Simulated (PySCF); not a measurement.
# C4H12N+: runs on many settings, part 2 of 3

PySCF 2.14.0. Atoms count from 0. Earlier steps stand in the parts before.

### 4 Indirect couplings: PBE0/aug-cc-pVDZ

Job settings and geometry (Å):

```
{"job": {"kind": "j", "xc": "PBE0", "basis": "aug-cc-pVDZ", "scf": {"guess": "1e", "max_cycle": 73}}, "charge": 1, "multiplicity": 1}
C     -1.204874    -1.084214    -0.291136
C     -0.479473    -0.007621     0.514298
C     -0.838136     1.392119     0.018328
C      1.035567    -0.230218     0.500763
N      1.554728    -0.132496    -0.895828
H     -0.911753    -2.080709     0.029643
H     -2.275447    -0.993546    -0.134883
H     -1.033742    -0.986107    -1.362693
H     -0.791481    -0.091614     1.558262
H     -0.283310     2.155456     0.558071
H     -1.894531     1.576224     0.188041
H     -0.665719     1.509818    -1.051025
H      1.536636     0.522278     1.110553
H      1.278862    -1.218517     0.892197
H      1.319654     0.798587    -1.266543
H      1.077080    -0.841038    -1.469816
H      2.568942    -0.276371    -0.941748
```

With the program's defaults for keys left out, this is: PBE0/aug-cc-pVDZ indirect spin-spin coupling, non-relativistic, gas phase.

The program printed:

```text
final grid: 120288 points
cycle   1  E = -147.0232292237  dE =  2.190e+01  |g| = 6.845e+00  |ddm| = 8.036e+02
cycle   2  E = -147.4871934667  dE = -4.640e-01  |g| = 1.161e+01  |ddm| = 8.400e+02
cycle   3  E = -184.0294066919  dE = -3.654e+01  |g| = 8.887e+00  |ddm| = 6.566e+01
cycle   4  E = -190.4706797975  dE = -6.441e+00  |g| = 7.459e+00  |ddm| = 3.026e+01
cycle   5  E = -201.9370370783  dE = -1.147e+01  |g| = 6.069e+00  |ddm| = 1.714e+01
cycle   6  E = -195.3933081753  dE =  6.544e+00  |g| = 6.794e+00  |ddm| = 1.662e+01
cycle   7  E = -206.5347738582  dE = -1.114e+01  |g| = 4.749e+00  |ddm| = 1.221e+01
cycle   8  E = -208.4762684347  dE = -1.941e+00  |g| = 3.947e+00  |ddm| = 6.682e+00
cycle   9  E = -212.5173723658  dE = -4.041e+00  |g| = 2.245e+00  |ddm| = 1.327e+01
cycle  10  E = -213.1966871402  dE = -6.793e-01  |g| = 1.670e+00  |ddm| = 9.103e+00
cycle  11  E = -213.9148312544  dE = -7.181e-01  |g| = 2.252e-01  |ddm| = 3.320e+00
cycle  12  E = -213.9235839305  dE = -8.753e-03  |g| = 1.282e-01  |ddm| = 9.939e-01
cycle  13  E = -213.9274984503  dE = -3.915e-03  |g| = 1.739e-02  |ddm| = 3.249e-01
cycle  14  E = -213.9275774213  dE = -7.897e-05  |g| = 4.150e-03  |ddm| = 5.282e-02
cycle  15  E = -213.9275813050  dE = -3.884e-06  |g| = 1.102e-03  |ddm| = 1.433e-02
cycle  16  E = -213.9275815671  dE = -2.622e-07  |g| = 2.732e-04  |ddm| = 3.447e-03
cycle  17  E = -213.9275815835  dE = -1.639e-08  |g| = 8.883e-05  |ddm| = 8.666e-04
cycle  18  E = -213.9275815855  dE = -1.995e-09  |g| = 1.344e-05  |ddm| = 2.488e-04
cycle  19  E = -213.9275815856  dE = -4.167e-11  |g| = 3.673e-06  |ddm| = 4.086e-05
converged SCF energy = -213.9275815856

Indirect spin-spin couplings (Hz)
  i      j    bonds     total        FC       PSO       DSO        SD
  0 C    1 C    1     69.851    69.980    -0.346     0.217         -
  0 C    2 C    2     -4.904    -4.728    -0.178     0.002         -
  0 C    3 C    2     -7.316    -7.182    -0.149     0.015         -
  0 C    4 N    3     -1.189    -1.226     0.037    -0.004     0.005
  0 C    5 H    1    138.997   137.392     0.902     0.703         -
  0 C    6 H    1    145.878   144.442     0.762     0.674         -
  0 C    7 H    1    138.901   137.063     1.066     0.772         -
  0 C    8 H    2     -5.326    -5.253     0.058    -0.132         -
  0 C    9 H    3      6.940     7.101     0.295    -0.456         -
  0 C   10 H    3      0.999     1.017     0.003    -0.021         -
  0 C   11 H    3      2.532     2.514    -0.009     0.027         -
  0 C   12 H    3      4.894     5.082     0.270    -0.458         -
  0 C   13 H    3      1.073     1.048    -0.003     0.028         -
  0 C   14 H    4     -0.171    -0.128     0.072    -0.115         -
  0 C   16 H    4     -0.200    -0.080     0.269    -0.388         -
  1 C    2 C    1     69.833    69.961    -0.345     0.217         -
  1 C    3 C    1     74.054    74.562    -0.756     0.247         -
  1 C    4 N    2      0.883     0.863     0.022    -0.010     0.008
  1 C    5 H    2     -3.714    -3.690     0.081    -0.105         -
  1 C    6 H    2     -4.193    -4.192     0.083    -0.083         -
  1 C    7 H    2     -4.994    -5.004     0.106    -0.096         -
  1 C    8 H    1    142.869   141.418     0.393     1.058         -
  1 C    9 H    2     -3.718    -3.695     0.082    -0.105         -
  1 C   10 H    2     -4.198    -4.197     0.082    -0.083         -
  1 C   11 H    2     -4.988    -4.999     0.106    -0.096         -
  1 C   12 H    2     -4.484    -4.398    -0.029    -0.057         -
  1 C   13 H    2     -4.491    -4.405    -0.029    -0.057         -
  1 C   14 H    3      1.015     0.996    -0.065     0.084         -
  1 C   15 H    3      1.011     0.992    -0.065     0.085         -
  1 C   16 H    3      4.466     4.653     0.347    -0.534         -
  2 C    3 C    2     -7.322    -7.188    -0.149     0.015         -
  2 C    4 N    3     -1.188    -1.225     0.037    -0.004     0.005
  2 C    5 H    3      6.944     7.105     0.295    -0.456         -
  2 C    6 H    3      1.007     1.024     0.003    -0.020         -
  2 C    7 H    3      2.524     2.506    -0.008     0.027         -
  2 C    8 H    2     -5.331    -5.258     0.058    -0.132         -
  2 C    9 H    1    138.985   137.379     0.902     0.703         -
  2 C   10 H    1    145.898   144.462     0.762     0.674         -
  2 C   11 H    1    138.935   137.098     1.065     0.772         -
  2 C   12 H    3      1.071     1.046    -0.003     0.028         -
  2 C   13 H    3      4.893     5.081     0.270    -0.458         -
  2 C   15 H    4     -0.172    -0.129     0.072    -0.115         -
  2 C   16 H    4     -0.202    -0.083     0.269    -0.388         -
  3 C    4 N    1    -15.163   -14.069    -0.316    -0.084    -0.694
  3 C    5 H    3      2.220     2.250    -0.111     0.081         -
  3 C    6 H    3      7.705     7.852     0.275    -0.421         -
  3 C    7 H    3      1.271     1.331     0.000    -0.061         -
  3 C    8 H    2     -0.101    -0.088    -0.002    -0.011         -
  3 C    9 H    3      2.221     2.251    -0.111     0.081         -
  3 C   10 H    3      7.696     7.842     0.275    -0.421         -
  3 C   11 H    3      1.267     1.328     0.001    -0.061         -
  3 C   12 H    1    145.795   144.901     0.005     0.889         -
  3 C   13 H    1    145.755   144.860     0.006     0.889         -
  3 C   14 H    2     -3.219    -3.280     0.308    -0.247         -
  3 C   15 H    2     -3.227    -3.289     0.306    -0.245         -
  3 C   16 H    2     -3.225    -3.214     0.365    -0.376         -
  4 N    6 H    4     -0.419    -0.468    -0.099     0.135     0.012
  4 N    7 H    4     -0.283    -0.262     0.043    -0.088     0.024
  4 N    8 H    3     -4.320    -4.374    -0.118     0.187    -0.015
  4 N   10 H    4     -0.420    -0.468    -0.099     0.135     0.012
  4 N   11 H    4     -0.282    -0.261     0.043    -0.087     0.024
  4 N   12 H    2      1.059     1.083    -0.117     0.077     0.015
  4 N   13 H    2      1.059     1.083    -0.117     0.077     0.016
  4 N   14 H    1    -79.907   -78.444    -1.445    -0.275     0.256
  4 N   15 H    1    -79.913   -78.450    -1.445    -0.275     0.257
  4 N   16 H    1    -78.519   -77.013    -1.498    -0.240     0.233
  5 H    6 H    2    -15.065   -14.557     1.987    -2.495         -
  5 H    7 H    2    -11.789   -11.314     1.992    -2.466         -
  5 H    8 H    3      1.814     1.926     0.359    -0.471         -
  5 H    9 H    4      2.373     2.862     1.356    -1.845         -
  5 H   10 H    4     -0.505    -0.062     1.146    -1.590         -
  5 H   11 H    4     -0.548    -0.116     1.141    -1.573         -
  5 H   12 H    4     -0.442     0.023     1.095    -1.560         -
  5 H   13 H    4      0.254    -0.156    -1.085     1.495         -
  5 H   14 H    5     -0.292     0.078     1.031    -1.401         -
  5 H   15 H    5      0.366     0.098    -0.797     1.065         -
  5 H   16 H    5     -0.260     0.030     0.847    -1.136         -
  6 H    7 H    2    -15.019   -14.601     1.872    -2.290         -
  6 H    8 H    3      3.838     3.839     0.150    -0.151         -
  6 H    9 H    4     -0.503    -0.059     1.147    -1.590         -
  6 H   10 H    4      0.166    -0.121    -0.784     1.072         -
  6 H   11 H    4     -0.302    -0.162     0.391    -0.531         -
  6 H   12 H    4      0.543     1.035     1.310    -1.802         -
  6 H   13 H    4     -0.438    -0.040     1.034    -1.433         -
  6 H   14 H    5     -0.308     0.015     0.858    -1.181         -
  6 H   15 H    5     -0.274    -0.024     0.676    -0.926         -
  6 H   16 H    5     -0.694    -0.235     1.336    -1.794         -
  7 H    8 H    3      9.456    10.326     1.899    -2.768         -
  7 H    9 H    4     -0.550    -0.118     1.140    -1.572         -
  7 H   10 H    4     -0.304    -0.163     0.395    -0.536         -
  7 H   11 H    4      0.191    -0.196    -1.044     1.431         -
  7 H   12 H    4     -0.866    -0.354     1.259    -1.770         -
  7 H   13 H    4     -0.379    -0.154     0.593    -0.818         -
  7 H   15 H    5      0.287    -0.551    -2.583     3.420         -
  7 H   16 H    5     -0.368    -0.059     1.028    -1.338         -
  8 H    9 H    3      1.807     1.918     0.360    -0.472         -
  8 H   10 H    3      3.853     3.853     0.147    -0.147         -
  8 H   11 H    3      9.450    10.319     1.899    -2.768         -
  8 H   12 H    3      2.083     2.077     0.136    -0.130         -
  8 H   13 H    3      2.076     2.071     0.137    -0.132         -
  8 H   14 H    4     -0.953    -0.416     1.242    -1.779         -
  8 H   15 H    4     -0.951    -0.414     1.241    -1.779         -
  8 H   16 H    4      0.280     0.812     1.517    -2.050         -
  9 H   10 H    2    -15.069   -14.561     1.987    -2.495         -
  9 H   11 H    2    -11.778   -11.303     1.993    -2.468         -
  9 H   12 H    4      0.249    -0.161    -1.086     1.496         -
  9 H   13 H    4     -0.442     0.024     1.095    -1.561         -
  9 H   14 H    5      0.367     0.099    -0.797     1.065         -
  9 H   15 H    5     -0.291     0.079     1.031    -1.401         -
  9 H   16 H    5     -0.259     0.030     0.845    -1.134         -
 10 H   11 H    2    -15.020   -14.601     1.873    -2.292         -
 10 H   12 H    4     -0.438    -0.040     1.033    -1.431         -
 10 H   13 H    4      0.542     1.034     1.310    -1.802         -
 10 H   14 H    5     -0.274    -0.024     0.677    -0.927         -
 10 H   15 H    5     -0.308     0.015     0.859    -1.183         -
 10 H   16 H    5     -0.694    -0.235     1.336    -1.794         -
 11 H   12 H    4     -0.380    -0.154     0.596    -0.822         -
 11 H   13 H    4     -0.864    -0.353     1.259    -1.770         -
 11 H   14 H    5      0.288    -0.548    -2.578     3.415         -
 11 H   16 H    5     -0.368    -0.059     1.028    -1.337         -
 12 H   13 H    2    -12.553   -11.974     1.654    -2.233         -
 12 H   14 H    3      2.213     2.346     0.401    -0.534         -
 12 H   15 H    3     10.688    11.656     2.531    -3.500         -
 12 H   16 H    3      1.641     1.827     0.563    -0.749         -
 13 H   14 H    3     10.714    11.683     2.532    -3.501         -
 13 H   15 H    3      2.229     2.359     0.394    -0.525         -
 13 H   16 H    3      1.638     1.824     0.564    -0.751         -
 14 H   15 H    2    -14.264   -13.394     3.184    -4.054         -
 14 H   16 H    2    -13.034   -12.059     3.546    -4.521         -
 15 H   16 H    2    -13.018   -12.041     3.549    -4.526         -
```

Run time: 46 s. Hardware: 1 thread of Arm Neoverse V1, shared host; peak memory 0.92 GiB.

Despite a poor start guess, the SCF converged in 19 cycles.

This basis has no tight s functions, so the Fermi-contact terms are rough.

In short: J(C3,H12) 145.8 Hz, J(C1,H8) 142.9 Hz, J(C0,H5) 141.3 Hz (means over like pairs).

### 5 J couplings: PBE/pcSseg-0 in tetrahydrofuran

The job, as its differences from that of step 4:

```diff
@@ -1,2 +1,2 @@
-{"job": {"kind": "j", "xc": "PBE0", "basis": "aug-cc-pVDZ", "scf": {"guess": "1e", "max_cycle": 73}}, "charge": 1, "multiplicity": 1}
+{"job": {"kind": "j", "xc": "PBE", "basis": "pcSseg-0", "solvent": "tetrahydrofuran"}, "charge": 1, "multiplicity": 1}
 C     -1.204874    -1.084214    -0.291136
```

Level: PBE/pcSseg-0 indirect spin-spin coupling, non-relativistic, IEF-PCM tetrahydrofuran.

The program printed:

```text
coarse grid: 12848 points
cycle   1  E = -213.4631185260  dE =  2.797e-01  |g| = 4.126e-01  |ddm| = 3.510e+00
cycle   2  E = -213.4203428241  dE =  4.278e-02  |g| = 5.862e-01  |ddm| = 1.220e+00
cycle   3  E = -213.5103189763  dE = -8.998e-02  |g| = 3.658e-02  |ddm| = 6.816e-01
cycle   4  E = -213.5105616201  dE = -2.426e-04  |g| = 1.982e-02  |ddm| = 7.013e-02
cycle   5  E = -213.5106407791  dE = -7.916e-05  |g| = 3.331e-03  |ddm| = 1.950e-02
cycle   6  E = -213.5106436320  dE = -2.853e-06  |g| = 7.158e-04  |ddm| = 6.777e-03
final grid: 120288 points
cycle   7  E = -213.4806076087  dE = -4.455e-05  |g| = 1.065e-02  |ddm| = 4.886e-02
cycle   8  E = -213.4805790809  dE =  2.853e-05  |g| = 1.502e-02  |ddm| = 2.590e-02
cycle   9  E = -213.4806350370  dE = -5.596e-05  |g| = 5.983e-04  |ddm| = 1.626e-02
cycle  10  E = -213.4806351094  dE = -7.241e-08  |g| = 3.078e-04  |ddm| = 1.180e-03
cycle  11  E = -213.4806351303  dE = -2.088e-08  |g| = 2.635e-05  |ddm| = 3.102e-04
cycle  12  E = -213.4806351304  dE = -1.434e-10  |g| = 1.233e-05  |ddm| = 5.099e-05
converged SCF energy = -213.4806351304

Indirect spin-spin couplings (Hz)
  i      j    bonds     total        FC       PSO       DSO        SD
  0 C    1 C    1     60.716    60.719    -0.225     0.222         -
  0 C    2 C    2     -0.663    -0.488    -0.178     0.003         -
  0 C    3 C    2     -2.815    -2.689    -0.143     0.016         -
  0 C    4 N    3     -1.860    -1.899     0.040    -0.004     0.003
  0 C    5 H    1    129.115   126.846     1.484     0.784         -
  0 C    6 H    1    132.888   130.697     1.425     0.767         -
  0 C    7 H    1    125.391   122.986     1.573     0.832         -
  0 C    8 H    2     -6.617    -6.624     0.117    -0.110         -
  0 C    9 H    3      9.019     9.274     0.189    -0.444         -
  0 C   10 H    3      1.235     1.232     0.015    -0.012         -
  0 C   11 H    3      3.363     3.325     0.002     0.036         -
  0 C   12 H    3      6.110     6.368     0.188    -0.446         -
  0 C   13 H    3      2.039     1.974     0.029     0.036         -
  0 C   14 H    4     -0.197    -0.127     0.036    -0.106         -
  0 C   16 H    4     -0.214     0.025     0.136    -0.375         -
  1 C    2 C    1     60.689    60.691    -0.224     0.222         -
  1 C    3 C    1     59.541    59.937    -0.647     0.251         -
  1 C    4 N    2      0.396     0.388     0.017    -0.010     0.001
  1 C    5 H    2     -4.669    -4.711     0.123    -0.081         -
  1 C    6 H    2     -5.287    -5.377     0.150    -0.060         -
  1 C    7 H    2     -5.545    -5.615     0.145    -0.074         -
  1 C    8 H    1    135.813   133.444     1.226     1.143         -
  1 C    9 H    2     -4.670    -4.712     0.123    -0.081         -
  1 C   10 H    2     -5.291    -5.382     0.150    -0.060         -
  1 C   11 H    2     -5.533    -5.603     0.145    -0.075         -
  1 C   12 H    2     -4.594    -4.606     0.052    -0.040         -
  1 C   13 H    2     -4.601    -4.613     0.053    -0.040         -
  1 C   14 H    3      1.305     1.239    -0.026     0.092         -
  1 C   15 H    3      1.300     1.234    -0.026     0.093         -
  1 C   16 H    3      6.159     6.499     0.176    -0.516         -
  2 C    3 C    2     -2.822    -2.695    -0.143     0.016         -
  2 C    4 N    3     -1.865    -1.904     0.040    -0.004     0.003
  2 C    5 H    3      9.023     9.278     0.189    -0.444         -
  2 C    6 H    3      1.242     1.239     0.014    -0.011         -
  2 C    7 H    3      3.353     3.316     0.002     0.035         -
  2 C    8 H    2     -6.624    -6.631     0.116    -0.109         -
  2 C    9 H    1    129.097   126.828     1.485     0.784         -
  2 C   10 H    1    132.902   130.711     1.425     0.767         -
  2 C   11 H    1    125.382   122.977     1.573     0.832         -
  2 C   12 H    3      2.031     1.966     0.030     0.035         -
  2 C   13 H    3      6.112     6.371     0.188    -0.447         -
  2 C   15 H    4     -0.198    -0.128     0.036    -0.106         -
  2 C   16 H    4     -0.214     0.024     0.136    -0.374         -
  3 C    4 N    1    -10.546    -9.150    -0.494    -0.086    -0.816
  3 C    5 H    3      2.895     2.889    -0.083     0.089         -
  3 C    6 H    3      9.920    10.159     0.170    -0.409         -
  3 C    7 H    3      1.668     1.736    -0.018    -0.050         -
  3 C    8 H    2     -1.813    -1.927     0.101     0.013         -
  3 C    9 H    3      2.899     2.892    -0.083     0.089         -
  3 C   10 H    3      9.917    10.156     0.170    -0.409         -
  3 C   11 H    3      1.667     1.735    -0.018    -0.050         -
  3 C   12 H    1    150.882   149.359     0.560     0.964         -
  3 C   13 H    1    150.790   149.265     0.560     0.964         -
  3 C   14 H    2     -4.151    -4.200     0.261    -0.212         -
  3 C   15 H    2     -4.163    -4.213     0.259    -0.210         -
  3 C   16 H    2     -2.922    -2.866     0.283    -0.339         -
  4 N    6 H    4     -0.403    -0.484    -0.063     0.131     0.013
  4 N    7 H    4     -0.345    -0.304     0.024    -0.088     0.022
  4 N    8 H    3     -4.909    -4.987    -0.091     0.182    -0.014
  4 N   10 H    4     -0.405    -0.485    -0.063     0.132     0.013
  4 N   11 H    4     -0.345    -0.303     0.024    -0.088     0.022
  4 N   12 H    2      0.514     0.565    -0.147     0.066     0.030
  4 N   13 H    2      0.512     0.563    -0.147     0.066     0.030
  4 N   14 H    1    -69.832   -68.096    -1.711    -0.339     0.314
  4 N   15 H    1    -69.812   -68.077    -1.710    -0.339     0.314
  4 N   16 H    1    -75.441   -73.710    -1.709    -0.304     0.282
  5 H    6 H    2    -12.897   -11.619     0.996    -2.273         -
  5 H    7 H    2    -10.813    -9.575     1.013    -2.251         -
  5 H    8 H    3      1.126     1.427     0.091    -0.391         -
  5 H    9 H    4      1.028     2.002     0.822    -1.795         -
  5 H   10 H    4     -0.902    -0.011     0.649    -1.540         -
  5 H   11 H    4     -1.015    -0.130     0.634    -1.520         -
  5 H   12 H    4     -0.891    -0.026     0.647    -1.512         -
  5 H   13 H    4      0.591    -0.178    -0.730     1.499         -
  5 H   14 H    5     -0.776     0.049     0.515    -1.340         -
  5 H   15 H    5      0.649     0.060    -0.467     1.056         -
  5 H   16 H    5     -0.673     0.017     0.394    -1.085         -
  6 H    7 H    2    -12.817   -11.680     0.947    -2.084         -
  6 H    8 H    3      3.057     3.190    -0.056    -0.077         -
  6 H    9 H    4     -0.900    -0.009     0.649    -1.541         -
  6 H   10 H    4      0.405    -0.112    -0.568     1.085         -
  6 H   11 H    4     -0.480    -0.127     0.131    -0.484         -
  6 H   12 H    4     -0.238     0.699     0.820    -1.757         -
  6 H   13 H    4     -0.829    -0.043     0.601    -1.387         -
  6 H   14 H    5     -0.650     0.010     0.481    -1.141         -
  6 H   15 H    5     -0.414     0.073     0.417    -0.905         -
  6 H   16 H    5     -1.138    -0.118     0.721    -1.741         -
  7 H    8 H    3      6.321     7.904     1.094    -2.678         -
  7 H    9 H    4     -1.016    -0.130     0.634    -1.520         -
  7 H   10 H    4     -0.483    -0.127     0.133    -0.489         -
  7 H   11 H    4      0.508    -0.205    -0.732     1.445         -
  7 H   12 H    4     -1.321    -0.330     0.725    -1.715         -
  7 H   13 H    4     -0.629    -0.135     0.268    -0.762         -
  7 H   14 H    5      0.193    -0.017    -0.353     0.562         -
  7 H   15 H    5      1.649    -0.285    -1.403     3.338         -
  7 H   16 H    5     -0.840    -0.012     0.447    -1.275         -
  8 H    9 H    3      1.118     1.419     0.091    -0.392         -
  8 H   10 H    3      3.072     3.203    -0.058    -0.073         -
  8 H   11 H    3      6.317     7.900     1.094    -2.678         -
  8 H   12 H    3      1.560     1.624    -0.002    -0.061         -
  8 H   13 H    3      1.553     1.617    -0.001    -0.064         -
  8 H   14 H    4     -1.273    -0.301     0.749    -1.721         -
  8 H   15 H    4     -1.271    -0.300     0.749    -1.720         -
  8 H   16 H    4     -0.417     0.682     0.886    -1.985         -
  9 H   10 H    2    -12.900   -11.623     0.995    -2.273         -
  9 H   11 H    2    -10.801    -9.562     1.014    -2.252         -
  9 H   12 H    4      0.587    -0.182    -0.730     1.499         -
  9 H   13 H    4     -0.892    -0.027     0.647    -1.512         -
  9 H   14 H    5      0.651     0.061    -0.467     1.057         -
  9 H   15 H    5     -0.776     0.049     0.515    -1.340         -
  9 H   16 H    5     -0.672     0.018     0.393    -1.083         -
 10 H   11 H    2    -12.824   -11.686     0.947    -2.085         -
 10 H   12 H    4     -0.828    -0.043     0.601    -1.386         -
 10 H   13 H    4     -0.239     0.699     0.820    -1.757         -
 10 H   14 H    5     -0.414     0.073     0.418    -0.906         -
 10 H   15 H    5     -0.651     0.010     0.482    -1.143         -
 10 H   16 H    5     -1.138    -0.118     0.721    -1.741         -
 11 H   12 H    4     -0.630    -0.134     0.270    -0.766         -
 11 H   13 H    4     -1.318    -0.328     0.724    -1.715         -
 11 H   14 H    5      1.648    -0.283    -1.401     3.332         -
 11 H   15 H    5      0.191    -0.018    -0.352     0.560         -
 11 H   16 H    5     -0.838    -0.011     0.447    -1.274         -
 12 H   13 H    2    -11.946   -10.851     0.936    -2.030         -
 12 H   14 H    3      1.244     1.641     0.025    -0.422         -
 12 H   15 H    3      6.137     8.217     1.281    -3.362         -
 12 H   16 H    3      0.827     1.339     0.118    -0.631         -
 13 H   14 H    3      6.157     8.237     1.282    -3.363         -
 13 H   15 H    3      1.259     1.650     0.021    -0.413         -
 13 H   16 H    3      0.821     1.335     0.118    -0.632         -
 14 H   15 H    2    -10.943    -8.693     1.370    -3.620         -
 14 H   16 H    2    -10.876    -8.374     1.587    -4.089         -
 15 H   16 H    2    -10.865    -8.359     1.588    -4.094         -
```

It took 5.8 s on 1 thread of Arm Neoverse V1, shared host.

The basis is not made for couplings: without tight functions at the nuclei these values are rough.

This run: J(C3,H12) 150.8 Hz, J(C1,H8) 135.8 Hz, J(C0,H5) 129.1 Hz (means over like pairs).

[end of part 2 of 3]
